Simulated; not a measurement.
Input file for the program: R-B3LYP/def2-TZVPPD on H2S (SMILES S) with ghost functions, monomers drawn apart or pushed together. Files ending in .json are basis or fitting sets from the Basis Set Exchange.

Input:
```yaml
crystal:
  periodic: [false, false, false]
  atoms:
    - {symbol: S, position_ang: [0.11707214, -0.62044738, 0.19740103]}
    - {symbol: H, position_ang: [0.56597115, 0.62354368, -0.03293470]}
    - {symbol: H, position_ang: [-1.16582462, -0.24740611, 0.06577021]}
basis:
  gaussian:
    orbitals: def2-TZVPPD.json
    ghost_atoms:
      - {symbol: Si, position_ang: [1.24679231, -0.21452982, 3.32462970]}
      - {symbol: Si, position_ang: [-0.99280918, 0.48479147, 3.16815789]}
      - {symbol: H, position_ang: [2.09407923, 0.50373863, 2.34289682]}
      - {symbol: H, position_ang: [1.36437578, -1.67140348, 3.08434384]}
      - {symbol: H, position_ang: [1.77603133, 0.07679774, 4.68177274]}
      - {symbol: H, position_ang: [-1.48106449, 0.95311768, 4.49060483]}
      - {symbol: H, position_ang: [-1.87167459, -0.62205970, 2.72185109]}
      - {symbol: H, position_ang: [-1.12915227, 1.60900497, 2.20990475]}
hamiltonian:
  xc: {name: B3LYP}
scf: {lower_state_search: off}
```

The head of its log:

```
WARN dft: RAYON_NUM_THREADS=1 ignored (pool sized by the plan → 1); use --threads N
Functional definition: B3LYP
these checks for a lower state are left out or cut short: stability, starts, cluster_reference, orbital_swaps, neighbouring_geometries, increment
integrals: 0.28 GiB planned
1378 factors; their error is unknown
mean field: 1.85 GiB planned
mean field evaluation 1: about -10868.4346 eV, gradient 1.4e1 eV
mean field evaluation 2: about -10868.5346 eV, gradient 1.4e1 eV
```

Question: Predict the final total energy.

Answer: -399.4281 hartree.
